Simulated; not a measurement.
A basis-limit estimate, worked out

An elementary step of C$_{2}$H$_{5}$FO, closed shell (C₂H₄O (CC=O) + HF → C₂H₄O (C=CO) + HF; H–C, H–F broken or loosened, H–F, O–H formed or tightened). “Start” and “end” are the PBE0-D4/def2-TZVP structures reached by relaxing down either side of its saddle point, with the molecules still in contact.

Program: an electronic-structure code. Basis: def2-TZVPP and def2-QZVPP. Cores are frozen in the correlated methods.

Energies in eV:

| quantity | end | start |
| --- | --- | --- |
| Hartree–Fock, triple zeta (X = 3) | -6885.32525 | -6886.05085 |
| Hartree–Fock, quadruple zeta (X = 4) | -6885.64859 | -6886.37101 |
| MP2 correlation, X = 3 | -22.94434 | -22.84643 |
| MP2 correlation, X = 4 | -24.76963 | -24.65467 |
| CCSD(T) correlation, X = 3 | -24.38088 | -24.28822 |

Work out the step energy at the basis limit: extrapolate Hartree–Fock as E(X) = E∞ + A exp(−7.88 √X) and the MP2 correlation as E(X) = E∞ + B X^−2.97 (the exponents that Neese and Valeev fitted for def2-TZVPP and QZVPP), then add CCSD(T) − MP2 in triple zeta.

Each step is linear, so take the differences first (end − start): Hartree–Fock 0.72560 (X = 3) and 0.72242 (X = 4); MP2 correlation -0.09791 and -0.11496; CCSD(T) correlation -0.09266.
Two points give E∞ = E(4) + w [E(4) − E(3)], with w = 1/(exp(7.88 (2 − √3)) − 1) = 0.1377 for Hartree–Fock and w = 1/((4/3)^2.97 − 1) = 0.7407 for the correlation.
Hartree–Fock: 0.72242 + 0.1377 × (-0.00318) = 0.7220 eV.
MP2 correlation: -0.11496 + 0.7407 × (-0.01705) = -0.1276 eV.
CCSD(T) − MP2: -0.09266 − (-0.09791) = 0.0052 eV.
Sum: 0.7220 + (-0.1276) + 0.0052 = 0.5996 eV, or 13.83 kcal/mol. Plain CCSD(T) in triple zeta gives 0.6329 eV, so the larger basis shifts the result by -0.0333 eV.

No T1 diagnostic of these runs exceeds 0.019.

For scale, one of the runs: CCSD(T)/def2-TZVPP, 194 basis functions, launched by `dft run in.yaml --threads 4 --pin off --events-out ev --progress --plain --max-ram 9574MiB`. Time: 41 s of wall clock on 4 CPU threads of a Oxide Virtual Turin-like; the host was shared. Peak host memory: 2.4 GiB.
